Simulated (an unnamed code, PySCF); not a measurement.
Gas-phase enthalpy of formation at 298 K, by the atomisation route, of CCCO (SMILES; C3H8O). Structures are relaxed separately at B3LYP-D3(BJ)/def2-TZVP in the unnamed code, one conformer each, not searched for the lowest. Correlated levels leave the core frozen unless marked. UHF or UKS for open shells. No spin-orbit coupling. Non-relativistic. Basis-set limits of correlation are two-point, X^-3; Hartree-Fock from the larger set. The bracket is a focal-point correction in the basis named. Thermal terms are rigid-rotor harmonic-oscillator values from B3LYP-D3(BJ) frequencies (PySCF) at 298.15 K and 1 atm. 1 Eh = 627.5095 kcal/mol.

| species | count | E, RI-MP2/CBS(aug-cc-pVTZ,aug-cc-pVQZ)+[CCSD(T)-MP2]/aug-cc-pVTZ (unnamed code) (Eh) | E, PBE/def2-TZVPD (unnamed code) (Eh) | measured ΔHf at 0 K (kcal/mol) | H(298) - H(0) of the element (kcal/mol) |
|---|---|---|---|---|---|
| CCCO | 1 | -194.14082 | -194.17727 | - | - |
| C atom | 3 | -37.79159 | -37.79605 | 169.98 | 0.25 |
| H atom | 8 | -0.49995 | -0.49962 | 51.63 | 1.01 |
| O atom | 1 | -75.00563 | -75.01069 | 58.99 | 1.04 |

Molecule: zero-point energy 67.87, H(298) - H(0) 4.11 kcal/mol. The route leaves out scalar relativity and anharmonic zero-point terms, the atoms' spin-orbit terms, and in the frozen-core level the core correlation. Atomic data: G2/97 table in ASE.

Measured: -61.0 kcal/mol (CRC Handbook, as tabulated in the package chemicals). This is an older compilation, not checked against later work.

Question: Work out De, D0 and ΔHf at 0 and 298 K at both levels, and their errors against the measured value.

Answer: 
The atoms' values sum to 981.97 (0 K) and 9.87 (thermal), in kcal/mol.
- RI-MP2/CBS(aug-cc-pVTZ,aug-cc-pVQZ)+[CCSD(T)-MP2]/aug-cc-pVTZ: De = 1104.93; D0 = 1104.93 - 67.87 = 1037.06; ΔHf(0 K) = 981.97 - 1037.06 = -55.09; ΔHf(298 K) = -55.09 + 4.11 - 9.87 = -60.85; error +0.1.
- PBE/def2-TZVPD: De = 1117.89; D0 = 1117.89 - 67.87 = 1050.02; ΔHf(0 K) = 981.97 - 1050.02 = -68.05; ΔHf(298 K) = -68.05 + 4.11 - 9.87 = -73.81; error -12.8.
